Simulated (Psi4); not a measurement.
# [C3H3]+ (SMILES c1c[cH+]1) at wB97X-D/def2-TZVPPD (density fitting, sweep point 5), part 2 of 2

Psi4 1.11. Earlier steps stand in the parts before.

## Step 3: The triplet at the same level

run.py

```python
import psi4

psi4.set_memory(1600000000)
psi4.set_num_threads(1)
psi4.set_output_file('output.dat', False)

m = psi4.geometry("""
1 3
C     -0.725910    -0.089840    -0.313190
C      0.609880     0.210450    -0.465460
C      0.115570    -0.120790     0.777310
H     -1.705470    -0.208980    -0.735780
H      1.435560     0.494820    -1.089740
H      0.270370    -0.285670     1.826850
symmetry c1
""")

psi4.set_options({
    'reference': 'uks',
    'puream': True,
    'scf_type': 'df',
    'dft_radial_points': 99,
    'dft_spherical_points': 590,
    'maxiter': 150,
})

e = psi4.energy('wb97x-d/def2-TZVPPD')
print(f'total energy {e:.8f} hartree = {e * 27.211386:.5f} eV')
```

The run is started by

```console
$ python run.py
```

output.dat:

```text
Psi4 1.11 release

   => Loading Basis Set <=

    Name: DEF2-TZVPPD
    Role: ORBITAL
    Keyword: BASIS

   => WB97X-D: Empirical Dispersion <=

    Chai and Head-Gordon Dispersion Correction

        s6 =       1.000000

         ---------------------------------------------------------
                                   SCF
                              UKS Reference
                        1 Threads,   1525 MiB Core
         ---------------------------------------------------------

  ==> Geometry <==

    Molecular point group: c1
    Full point group: C1

    Geometry (in Angstrom), charge = 1, multiplicity = 3:

       Center              X                  Y                   Z               Mass
    ------------   -----------------  -----------------  -----------------  -----------------
         C           -0.725780426699    -0.089789039143    -0.312812289079    12.000000000000
         C            0.610009573301     0.210500960857    -0.465082289079    12.000000000000
         C            0.115699573301    -0.120739039143     0.777687710921    12.000000000000
         H           -1.705340426699    -0.208929039143    -0.735402289079     1.007825032230
         H            1.435689573301     0.494870960857    -1.089362289079     1.007825032230
         H            0.270499573301    -0.285619039143     1.827227710921     1.007825032230

  Running in c1 symmetry.

  Rotational constants: A =      1.01136  B =      1.01122  C =      0.50565 [cm^-1]
  Rotational constants: A =  30319.73879  B =  30315.68179  C =  15158.85906 [MHz]
  Nuclear repulsion =   58.886584929216035

  Charge       = 1
  Multiplicity = 3
  Electrons    = 20
  Nalpha       = 11
  Nbeta        = 9

  ==> Algorithm <==

  SCF Algorithm Type is DF.
  DIIS enabled.
  MOM disabled.
  Fractional occupation disabled.
  Guess Type is SAD.
  Energy threshold   = 1.00e-06
  Density threshold  = 1.00e-06
  Integral threshold = 1.00e-12

  ==> Primary Basis <==

  Basis Set: DEF2-TZVPPD
    Blend: DEF2-TZVPPD
    Number of shells: 60
    Number of basis functions: 162
    Number of Cartesian functions: 183
    Spherical Harmonics?: true
    Max angular momentum: 3

  ==> DFT Potential <==

   => LibXC <=

    Version 7.1.2

   => Composite Functional: WB97X-D <=

    wB97X-D Hyb-GGA Exchange-Correlation Functional

    Deriv               =              1
    GGA                 =           TRUE
    Meta                =          FALSE

    Exchange Hybrid     =           TRUE
    MP2 Hybrid          =          FALSE

   => Exchange-Correlation Functionals <=

    1.0000   wB97X-D range-separated functional

   => Exact (HF) Exchange <=

    0.7780            HF,LR [omega = 0.2000]
    0.2220               HF

   => LibXC Density Thresholds  <==

    XC_HYB_GGA_XC_WB97X_D:  1.00E-14

   => Molecular Quadrature <=

    Radial Scheme          =       TREUTLER
    Pruning Scheme         =           NONE
    Nuclear Scheme         =       TREUTLER

    Blocking Scheme        =         OCTREE
    BS radius alpha        =              1
    Pruning alpha          =              1
    Radial Points          =             99
    Spherical Points       =            590
    Total Points           =         338296
    Total Blocks           =           2504
    Max Points             =            256
    Max Functions          =            161
    Weights Tolerance      =       1.00E-15

   => Loading Basis Set <=

    Name: (DEF2-TZVPPD AUX)
    Role: JKFIT
    Keyword: DF_BASIS_SCF

  ==> Integral Setup <==

  DFHelper Memory: AOs need 0.170 GiB; user supplied 0.170 GiB.
  SCF_SUBTYPE=INCORE selected. In-core MEM_DF algorithm will be used.
  Using in-core AOs.

  ==> MemDFJK: Density-Fitted J/K Matrices <==

    J tasked:                   Yes
    K tasked:                   Yes
    wK tasked:                  Yes
    Omega:                2.000E-01
    Memory [MiB]:               173
    Algorithm:                 Core
    Schwarz Cutoff:           1E-12
    Mask sparsity (%):       0.0229
    Fitting Condition:        1E-10

   => Auxiliary Basis Set <=

  Basis Set: (DEF2-TZVPPD AUX)
    Blend: DEF2-UNIVERSAL-JKFIT
    Number of shells: 93
    Number of basis functions: 279
    Number of Cartesian functions: 327
    Spherical Harmonics?: true
    Max angular momentum: 4

  Cached 50.0% of DFT collocation blocks in 0.698 [GiB].

  Minimum eigenvalue in the overlap matrix is 6.2156307651E-06.
  Reciprocal condition number of the overlap matrix is 5.8314849374E-07.
    Using symmetric orthogonalization.

  ==> Pre-Iterations <==

  SCF Guess: Superposition of Atomic Densities via on-the-fly atomic UHF (no occupation information).

   -------------------------
    Irrep   Nso     Nmo
   -------------------------
     A        162     162
   -------------------------
    Total     162     162
   -------------------------

  ==> Iterations <==

                           Total Energy        Delta E     RMS |[F,P]|

   @DF-UKS iter SAD:  -115.46053096564454   -1.15461e+02   0.00000e+00
   @DF-UKS iter   1:  -115.41407623117469    4.64547e-02   2.17808e-03 DIIS/ADIIS
   @DF-UKS iter   2:  -115.45242284863481   -3.83466e-02   1.49156e-03 DIIS/ADIIS
   @DF-UKS iter   3:  -115.47895173883161   -2.65289e-02   3.66811e-04 DIIS/ADIIS
   @DF-UKS iter   4:  -115.48073026446767   -1.77853e-03   2.19610e-04 DIIS/ADIIS
   @DF-UKS iter   5:  -115.48163295887291   -9.02694e-04   6.57931e-05 DIIS
   @DF-UKS iter   6:  -115.48187577890211   -2.42820e-04   3.95784e-05 DIIS
   @DF-UKS iter   7:  -115.48213192985060   -2.56151e-04   3.27418e-05 DIIS
   @DF-UKS iter   8:  -115.48232622207830   -1.94292e-04   3.10404e-05 DIIS
   @DF-UKS iter   9:  -115.48274143376597   -4.15212e-04   2.95368e-05 DIIS
   @DF-UKS iter  10:  -115.48381397658372   -1.07254e-03   2.58053e-05 DIIS
   @DF-UKS iter  11:  -115.48362965301610    1.84324e-04   2.85041e-05 DIIS
   @DF-UKS iter  12:  -115.48428623545772   -6.56582e-04   2.80122e-05 DIIS
   @DF-UKS iter  13:  -115.48428496682955    1.26863e-06   9.47742e-06 DIIS
   @DF-UKS iter  14:  -115.48433315650200   -4.81897e-05   6.95609e-06 DIIS
   @DF-UKS iter  15:  -115.48435271733221   -1.95608e-05   7.27111e-06 DIIS
   @DF-UKS iter  16:  -115.48436521675717   -1.24994e-05   4.14957e-06 DIIS
   @DF-UKS iter  17:  -115.48437282906451   -7.61231e-06   2.12256e-06 DIIS
   @DF-UKS iter  18:  -115.48437469003225   -1.86097e-06   2.14280e-06 DIIS
   @DF-UKS iter  19:  -115.48437541155694   -7.21525e-07   1.60433e-06 DIIS
   @DF-UKS iter  20:  -115.48437556204711   -1.50490e-07   5.47087e-07 DIIS
  Energy and wave function converged.

  ==> Post-Iterations <==

   Electrons on quadrature grid:
      Nalpha   =   10.9999999548 ; deviation = -4.518e-08
      Nbeta    =    8.9999999646 ; deviation = -3.543e-08
      Ntotal   =   19.9999999194 ; deviation = -8.061e-08

   @Spin Contamination Metric:   4.432322768E-02
   @S^2 Expected:                2.000000000E+00
   @S^2 Observed:                2.044323228E+00
   @S   Expected:                1.000000000E+00
   @S   Observed:                1.000000000E+00

    Orbital Energies [Eh]
    ---------------------

    Alpha Occupied:

       1A    -10.655140     2A    -10.634376     3A    -10.633711
       4A     -1.353435     5A     -0.991194     6A     -0.978087
       7A     -0.913046     8A     -0.781533     9A     -0.776821
      10A     -0.740326    11A     -0.481882

    Alpha Virtual:

      12A     -0.238332    13A     -0.090408    14A     -0.084889
      15A     -0.084718    16A     -0.059084    17A     -0.044986
      18A     -0.005415    19A     -0.002202    20A      0.011729
      21A      0.024234    22A      0.027918    23A      0.062609
      24A      0.064312    25A      0.065829    26A      0.125602
      27A      0.125757    28A      0.128068    29A      0.129679
      30A      0.131047    31A      0.140902    32A      0.141383
      33A      0.190743    34A      0.191963    35A      0.192201
      36A      0.217665    37A      0.219441    38A      0.233622
      39A      0.236072    40A      0.273601    41A      0.287159
      42A      0.297521    43A      0.301715    44A      0.357717
      45A      0.362155    46A      0.383780    47A      0.386045
      48A      0.418191    49A      0.427689    50A      0.442186
      51A      0.444586    52A      0.446946    53A      0.501703
      54A      0.525561    55A      0.526613    56A      0.540264
      57A      0.560329    58A      0.572189    59A      0.574748
      60A      0.602929    61A      0.614406    62A      0.621386
      63A      0.635776    64A      0.646789    65A      0.787877
      66A      0.795376    67A      0.853553    68A      0.863286
      69A      1.008789    70A      1.031375    71A      1.057473
      72A      1.060736    73A      1.063797    74A      1.131534
      75A      1.242300    76A      1.250737    77A      1.264232
      78A      1.319321    79A      1.323557    80A      1.384308
      81A      1.387594    82A      1.388614    83A      1.455865
      84A      1.570110    85A      1.580947    86A      1.613731
      87A      1.624930    88A      1.630599    89A      1.653377
      90A      1.659596    91A      1.917855    92A      1.926832
      93A      1.942088    94A      2.181601    95A      2.332130
      96A      2.334388    97A      2.347531    98A      2.363607
      99A      2.411729   100A      2.432721   101A      2.444646
     102A      2.447113   103A      2.458874   104A      2.620756
     105A      2.632711   106A      2.696187   107A      2.751261
     108A      2.762906   109A      2.874301   110A      2.876317
     111A      2.916538   112A      2.936537   113A      2.960037
     114A      3.012723   115A      3.023129   116A      3.037164
     117A      3.083760   118A      3.114933   119A      3.127534
     120A      3.151108   121A      3.153465   122A      3.166423
     123A      3.221088   124A      3.232215   125A      3.343095
     126A      3.436195   127A      3.437783   128A      3.442886
     129A      3.449740   130A      3.551691   131A      3.616754
     132A      3.623774   133A      3.749319   134A      3.761563
     135A      3.834342   136A      3.902614   137A      3.940895
     138A      3.973197   139A      3.979344   140A      4.150554
     141A      4.160344   142A      4.308586   143A      4.313658
     144A      4.346285   145A      4.354706   146A      4.384426
     147A      4.790038   148A      4.897490   149A      4.932772
     150A      5.148436   151A      5.161392   152A      5.189110
     153A      5.189682   154A      5.357966   155A      5.452895
     156A      5.460228   157A      5.648713   158A      5.814569
     159A      5.829994   160A     23.187215   161A     23.267939
     162A     23.275708

    Beta Occupied:

       1A    -10.656745     2A    -10.619375     3A    -10.618802
       4A     -1.306959     5A     -0.957314     6A     -0.920244
       7A     -0.884292     8A     -0.726908     9A     -0.723240

    Beta Virtual:

      10A     -0.469556    11A     -0.222573    12A     -0.180129
      13A     -0.086721    14A     -0.075594    15A     -0.069803
      16A     -0.049948    17A     -0.011797    18A      0.001834
      19A      0.005400    20A      0.016426    21A      0.040835
      22A      0.051862    23A      0.068592    24A      0.071889
      25A      0.085146    26A      0.131748    27A      0.132440
      28A      0.134761    29A      0.136855    30A      0.146244
      31A      0.146698    32A      0.150519    33A      0.197159
      34A      0.201136    35A      0.201666    36A      0.223481
      37A      0.223620    38A      0.246246    39A      0.251980
      40A      0.277591    41A      0.291757    42A      0.303523
      43A      0.310028    44A      0.362532    45A      0.363602
      46A      0.390483    47A      0.392039    48A      0.434870
      49A      0.444465    50A      0.444854    51A      0.450657
      52A      0.453010    53A      0.516218    54A      0.535847
      55A      0.540294    56A      0.550663    57A      0.573924
      58A      0.581877    59A      0.585874    60A      0.614754
      61A      0.629481    62A      0.649634    63A      0.651771
      64A      0.663351    65A      0.802508    66A      0.803769
      67A      0.872613    68A      0.873096    69A      1.028530
      70A      1.045549    71A      1.068107    72A      1.071600
      73A      1.080489    74A      1.135446    75A      1.256005
      76A      1.263067    77A      1.289001    78A      1.327922
      79A      1.346223    80A      1.392069    81A      1.403253
      82A      1.409632    83A      1.468410    84A      1.591541
      85A      1.593852    86A      1.622222    87A      1.645257
      88A      1.652266    89A      1.670997    90A      1.693916
      91A      1.930260    92A      1.944605    93A      1.963862
      94A      2.219958    95A      2.343476    96A      2.369712
      97A      2.372595    98A      2.380071    99A      2.425202
     100A      2.445696   101A      2.456974   102A      2.480105
     103A      2.483229   104A      2.648449   105A      2.655256
     106A      2.708884   107A      2.762867   108A      2.791933
     109A      2.891460   110A      2.924147   111A      2.948482
     112A      2.959143   113A      3.004473   114A      3.033120
     115A      3.054010   116A      3.084427   117A      3.098289
     118A      3.141238   119A      3.155358   120A      3.167772
     121A      3.171327   122A      3.186157   123A      3.242696
     124A      3.247432   125A      3.374884   126A      3.457271
     127A      3.462241   128A      3.467017   129A      3.476245
     130A      3.567302   131A      3.625664   132A      3.638649
     133A      3.766939   134A      3.776670   135A      3.842151
     136A      3.913783   137A      3.964421   138A      3.992795
     139A      4.002278   140A      4.162176   141A      4.181307
     142A      4.322358   143A      4.340067   144A      4.363475
     145A      4.369206   146A      4.413053   147A      4.809394
     148A      4.906575   149A      4.952610   150A      5.162149
     151A      5.190063   152A      5.205937   153A      5.214606
     154A      5.389427   155A      5.476837   156A      5.478902
     157A      5.667252   158A      5.825885   159A      5.847414
     160A     23.197340   161A     23.278380   162A     23.299259

    Final Occupation by Irrep:
              A
    DOCC [     9 ]
    SOCC [     2 ]
    NA   [    11 ]
    NB   [     9 ]

  @DF-UKS Final Energy:  -115.48437556204711

   => Energetics <=

    Nuclear Repulsion Energy =             58.8865849292160348
    One-Electron Energy =                -264.4420996957411489
    Two-Electron Energy =                 101.7600657869732288
    DFT Exchange-Correlation Energy =     -11.6881480253985828
    Empirical Dispersion Energy =          -0.0007785570966367
    VV10 Nonlocal Energy =                  0.0000000000000000
    Total Energy =                       -115.4843755620471057

  UHF NO Occupations:
  HONO-2 :    9  A 1.9822989
  HONO-1 :   10  A 1.0000000
  HONO-0 :   11  A 1.0000000
  LUNO+0 :   12  A 0.0177011
  LUNO+1 :   13  A 0.0024121
  LUNO+2 :   14  A 0.0008859
  LUNO+3 :   15  A 0.0006193

Computation Completed

Properties will be evaluated at   0.000000,   0.000000,   0.000000 [a0]

Properties computed using the SCF density matrix

 Multipole Moments:

 ------------------------------------------------------------------------------------
     Multipole            Electronic (a.u.)      Nuclear  (a.u.)        Total (a.u.)
 ------------------------------------------------------------------------------------

 L = 1.  Multiply by 2.5417464519 to convert [e a0] to [Debye]
 Dipole X            :         -0.2097495            0.0007956           -0.2089539
 Dipole Y            :         -0.0253497            0.0003027           -0.0250470
 Dipole Z            :         -0.0933019            0.0023091           -0.0909928
 Magnitude           :                                                    0.2292788

 ------------------------------------------------------------------------------------

	total time  =         71 seconds =       1.18 minutes
```

The script printed:

```text
total energy -115.48437556 hartree = -3142.48992 eV
```

It took 72 s on 1 thread of AMD EPYC 9R45 (Zen 5), shared host; peak memory 1.1 GiB.

## Step 4: Outcome

This closing draws on all 2 parts.

Level: wB97X-D/def2-TZVPPD (density fitting, sweep point 5).

| quantity | value |
| --- | --- |
| singlet: total energy | -115.73144 Eh |
| singlet: HOMO energy | -19.60 eV |
| singlet: LUMO energy | -5.95 eV |
| singlet: HOMO–LUMO gap | 13.65 eV |
| singlet: dispersion energy | -2.04 kJ/mol |
| triplet: total energy | -115.48438 Eh |
| triplet: HOMO energy (highest over α and β) | -13.11 eV |
| triplet: LUMO energy (lowest over α and β) | -12.78 eV |
| triplet: dispersion energy | -2.04 kJ/mol |
| triplet: ⟨S²⟩ | 2.044 |
| vertical energy of the triplet above the singlet | 6.723 eV |

In words: At this shape the triplet lies 6.72 eV (155 kcal/mol) above the singlet.
